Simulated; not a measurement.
Final energies of hydrogen cyanide in kcal/mol relative to the state "singlet", each level at its own relaxed geometry (unnamed code in def2-TZVP; open shells unrestricted; singlets unrestricted at PBE, unrestricted at r2SCAN, unrestricted at B3LYP (VWN5), unrestricted at PBE0). Multiplicity 5 is not shown (unconverged, doubtful, dissociated or too high). These are local relaxations, not a global search.

The multiplicity alone is fixed; the levels may sit in different spatial states of the open shells. CCSD(T) was run as well and is left out as doubtful (T1 = 0.052).

The structure taken as zero, at PBE0/def2-TZVP:

```xyz
3

C     -0.0256    -0.0005     0.0002
N      1.1198     0.0195     0.0031
H     -1.0942    -0.0190    -0.0033
```
Charge 0, spin multiplicity 1.

| state | ends at PBE0 as | PBE | r2SCAN | B3LYP (VWN5) | PBE0 |
|---|---|---|---|---|---|
| triplet | bonds of the start (Cs) | 107.8 | 102.7 | 107.4 | 105.4 |
| singlet | bonds of the start (C∞v) | 0.0 | 0.0 | 0.0 | 0.0 |
